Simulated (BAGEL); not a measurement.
**C3H4F2 (SMILES C/C(F)=C\F) at B3LYP/6-31G(d) (density fitting with qzvpp-jkfit, spherical functions)**

What is the energy change on altering one bond length of C3H4F2 at B3LYP/6-31G* (density fitting with qzvpp-jkfit, spherical functions)? 

Program for the calculation: BAGEL 1.2.2.

3 further runs of the same task are left out: 3 set aside as unsound or not needed. Runs told in other sessions of the task aren't counted.

## (1) The system as given

C3H4F2: 9 atoms, total charge 0, spin state singlet. SMILES: `C/C(F)=C\F`. The coordinates come from a PBE0-D4/def2-TZVP relaxation.

Bond lengths: C1–C2 1.476 Å, C2–F3 1.346 Å, C2–C4 1.323 Å, C4–F5 1.339 Å, C1–H6 1.089 Å, C1–H7 1.093 Å, C1–H8 1.093 Å, C4–H9 1.082 Å. Some angles: C1–C2–F3 114.4°, C1–C2–C4 128.4°, F3–C2–C4 117.1°, C2–C4–F5 120.9°, C2–C1–H6 110.3°, C2–C1–H7 110.4°, C2–C1–H8 110.3°, C2–C4–H9 124.5°, F5–C4–H9 114.6°, H6–C1–H7 109.0°.

## (2) A single-point energy at B3LYP/6-31G(d) (density fitting with qzvpp-jkfit, spherical functions)

The input, calc.json:

```json
{ "bagel" : [

{
  "title" : "molecule",
  "basis" : "6-31gs.json",
  "df_basis" : "qzvpp-jkfit",
  "angstrom" : true,
  "geometry" : [
    { "atom" : "C", "xyz" : [      -0.083600,      -0.905600,      -0.707100 ] },
    { "atom" : "C", "xyz" : [       0.463600,       0.193800,       0.110900 ] },
    { "atom" : "F", "xyz" : [       1.803900,       0.306600,       0.067200 ] },
    { "atom" : "C", "xyz" : [      -0.190800,       1.061800,       0.864700 ] },
    { "atom" : "F", "xyz" : [      -1.525900,       1.018200,       0.962800 ] },
    { "atom" : "H", "xyz" : [      -1.168900,      -0.934100,      -0.623300 ] },
    { "atom" : "H", "xyz" : [       0.324300,      -1.864700,      -0.376800 ] },
    { "atom" : "H", "xyz" : [       0.189000,      -0.770100,      -1.757300 ] },
    { "atom" : "H", "xyz" : [       0.276900,       1.847900,       1.441900 ] }
  ]
},

{ "title" : "ks", "xc_func" : "b3lyp" },

{ "title" : "print", "file" : "orbitals.molden", "orbitals" : true }

]}
```

The basis set 6-31G* is read from a file made from the Basis Set Exchange's data (not shown).

Launch:

```console
$ BAGEL_NUM_THREADS=1 BAGEL calc.json > calc.out
```

Output:

```text
* using 1 threads per process

  ===============================================================
  ===============================================================

  *** Geometry ***

  { "atom" : "C", "xyz" : [     -0.157981,     -1.711336,     -1.336225 ] },
  { "atom" : "C", "xyz" : [      0.876077,      0.366229,      0.209571 ] },
  { "atom" : "F", "xyz" : [      3.408877,      0.579390,      0.126990 ] },
  { "atom" : "C", "xyz" : [     -0.360560,      2.006511,      1.634046 ] },
  { "atom" : "F", "xyz" : [     -2.883533,      1.924119,      1.819428 ] },
  { "atom" : "H", "xyz" : [     -2.208901,     -1.765193,     -1.177866 ] },
  { "atom" : "H", "xyz" : [      0.612838,     -3.523772,     -0.712049 ] },
  { "atom" : "H", "xyz" : [      0.357158,     -1.455278,     -3.320816 ] },
  { "atom" : "H", "xyz" : [      0.523265,      3.492025,      2.724796 ] },

  Number of auxiliary basis functions:      451

  Since a DF basis is specified, we compute 2- and 3-index integrals:
    o Being stored without compression. Storage requirement is 0.022 GB

  Number of basis functions:       78
  Number of electrons      :       40

    * METHOD: MOLECULE                             0.17

  *** Kohn-Sham DFT ***

    * Removing 17022 points whose weight is below 1.00e-10
    * Grid points: 117132

  === Nuclear Repulsion ===
   172.9751788431

       - DIIS with orbital gradients will be used.

  === KS iteration (b3lyp / 6-31gs.json) ===
      0       -277.47578670          0.14496417           0.28
      1       -203.78268216          0.20338648           0.26
      2       -236.90004102          0.17788009           0.27
      3       -306.05098581          0.13333496           0.27
      4       -315.17652747          0.05191420           0.27
      5       -306.60178024          0.11164166           0.27
      6       -315.78680874          0.03329082           0.27
      7       -315.99344621          0.02733122           0.27
      8       -316.22811645          0.01738740           0.27
      9       -316.33908300          0.00761167           0.27
     10       -316.36193957          0.00177765           0.27
     11       -316.36316460          0.00046042           0.27
     12       -316.36325489          0.00012429           0.26
     13       -316.36326019          0.00005390           0.27
     14       -316.36326122          0.00001289           0.27
     15       -316.36326125          0.00001001           0.27
     16       -316.36326129          0.00000198           0.27
     17       -316.36326130          0.00000075           0.27
     18       -316.36326130          0.00000042           0.27
     19       -316.36326130          0.00000005           0.27
     20       -316.36326130          0.00000002           0.27
     21       -316.36326130          0.00000001           0.27
    * SCF iteration converged.

    * Permanent dipole moment:
           (    0.027041,     0.183232,     0.142704) a.u.

    * METHOD: KS                                   6.40

    * METHOD: PRINT                                0.01

  ===============================================================
```

It took 6.9 s on 1 thread of Arm Neoverse V2, shared host; peak memory 0.43 GiB.

## (3) The distorted shape

The input, input.json:

```json
{ "bagel" : [

{
  "title" : "molecule",
  "basis" : "6-31gs.json",
  "df_basis" : "qzvpp-jkfit",
  "angstrom" : "true",
  "geometry" : [
    { "atom" : "C", "xyz" : [       0.014583,      -1.035830,      -0.820196 ] },
    { "atom" : "C", "xyz" : [       0.561783,       0.063570,      -0.002196 ] },
    { "atom" : "F", "xyz" : [       1.902083,       0.176370,      -0.045896 ] },
    { "atom" : "C", "xyz" : [      -0.190800,       1.061800,       0.864700 ] },
    { "atom" : "F", "xyz" : [      -1.525900,       1.018200,       0.962800 ] },
    { "atom" : "H", "xyz" : [      -1.070717,      -1.064330,      -0.736396 ] },
    { "atom" : "H", "xyz" : [       0.422483,      -1.994930,      -0.489896 ] },
    { "atom" : "H", "xyz" : [       0.287183,      -0.900330,      -1.870396 ] },
    { "atom" : "H", "xyz" : [       0.276900,       1.847900,       1.441900 ] }
  ]
},

{ "title" : "ks", "xc_func" : "b3lyp" },

{ "title" : "print", "file" : "orbitals.molden", "orbitals" : "true" }

]}
```

The basis set 6-31G* is read from a file made from the Basis Set Exchange's data (not shown).

Launch:

```console
$ BAGEL_NUM_THREADS=1 BAGEL input.json > input.out
```

Output:

```text
* using 1 threads per process

  ===============================================================
  ===============================================================

  *** Geometry ***

  { "atom" : "C", "xyz" : [      0.027558,     -1.957435,     -1.549946 ] },
  { "atom" : "C", "xyz" : [      1.061616,      0.120130,     -0.004150 ] },
  { "atom" : "F", "xyz" : [      3.594416,      0.333291,     -0.086731 ] },
  { "atom" : "C", "xyz" : [     -0.360560,      2.006511,      1.634046 ] },
  { "atom" : "F", "xyz" : [     -2.883533,      1.924119,      1.819428 ] },
  { "atom" : "H", "xyz" : [     -2.023362,     -2.011292,     -1.391587 ] },
  { "atom" : "H", "xyz" : [      0.798377,     -3.769871,     -0.925769 ] },
  { "atom" : "H", "xyz" : [      0.542697,     -1.701377,     -3.534536 ] },
  { "atom" : "H", "xyz" : [      0.523265,      3.492025,      2.724796 ] },

  Number of auxiliary basis functions:      451

  Since a DF basis is specified, we compute 2- and 3-index integrals:
    o Being stored without compression. Storage requirement is 0.022 GB

  Number of basis functions:       78
  Number of electrons      :       40

    * METHOD: MOLECULE                             0.17

  *** Kohn-Sham DFT ***

    * Removing 16565 points whose weight is below 1.00e-10
    * Grid points: 117589

  === Nuclear Repulsion ===
   167.0209930784

       - DIIS with orbital gradients will be used.

  === KS iteration (b3lyp / 6-31gs.json) ===
      0       -279.10869993          0.13938679           0.28
      1       -203.42275313          0.19820422           0.27
      2       -232.28924589          0.17199424           0.27
      3       -302.39551161          0.14149145           0.27
      4       -315.07199766          0.05181833           0.27
      5       -305.81359736          0.11347674           0.27
      6       -315.47568616          0.03891715           0.27
      7       -315.65235849          0.03598831           0.27
      8       -315.93164744          0.02876395           0.27
      9       -316.25356531          0.01372119           0.27
     10       -316.32223395          0.00489146           0.27
     11       -316.33358066          0.00113926           0.27
     12       -316.33420624          0.00020287           0.27
     13       -316.33422209          0.00007219           0.27
     14       -316.33422394          0.00002220           0.27
     15       -316.33422410          0.00000928           0.27
     16       -316.33422413          0.00000354           0.27
     17       -316.33422414          0.00000064           0.27
     18       -316.33422414          0.00000029           0.27
     19       -316.33422414          0.00000008           0.27
     20       -316.33422414          0.00000003           0.27
     21       -316.33422414          0.00000001           0.27
    * SCF iteration converged.

    * Permanent dipole moment:
           (    0.016096,     0.212765,     0.167228) a.u.

    * METHOD: KS                                   6.46

    * METHOD: PRINT                                0.01

  ===============================================================
```

Wall time 6.9 s (1 thread of Arm Neoverse V2, shared host); peak memory 0.43 GiB.

## (4) Results

Level: B3LYP/6-31G* (density fitting with qzvpp-jkfit, spherical functions).

```
                                                         quantity          value
                                        first shape: total energy  -316.36326 Eh
                                       first shape: dipole moment         0.59 D
                                         first shape: HOMO energy       -6.48 eV
                                         first shape: LUMO energy        0.88 eV
                                       first shape: HOMO–LUMO gap        7.36 eV
                                    distorted shape: total energy  -316.33422 Eh
                                   distorted shape: dipole moment         0.69 D
                                     distorted shape: HOMO energy       -5.82 eV
                                     distorted shape: LUMO energy       -0.15 eV
                                   distorted shape: HOMO–LUMO gap        5.68 eV
energy change with the C2–C4 bond stretched from 1.323 to 1.521 Å       0.790 eV
```

In words: With the C2–C4 bond stretched from 1.323 to 1.521 Å the energy rises by 0.79 eV (76.2 kJ/mol). The first shape isn't relaxed at this level, so the change isn't measured from a minimum.
